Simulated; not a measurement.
System: rock-salt CaTe. Method: PBEsol (plane waves, PAW).

A relaxed, unreconstructed slab of the (110) face has 16 atoms, two equal faces of 28.002 Å² each and an energy of -69586.1375 eV. A bulk cell of 4 atoms with the same orientation and in-plane k mesh has -17397.1337 eV. Energies are extrapolated to zero smearing.

Numerical settings: plane-wave cutoff 500 eV, 4×6×1 k mesh (along the axes of the cell as run), gaussian smearing 0.02 eV, scalar-relativistic PAW data made under PBE.

Worked out: γ = (E_slab − N E_bulk per atom)/2A = [-69586.1375 − 16 × (-17397.1337/4)]/(2 × 28.002) = 0.0428 eV/Å². With 16.022 J/m² per eV/Å² this is 0.69 J/m², or 1.20 eV per surface cell and face.

The program is a code for electronic structure.
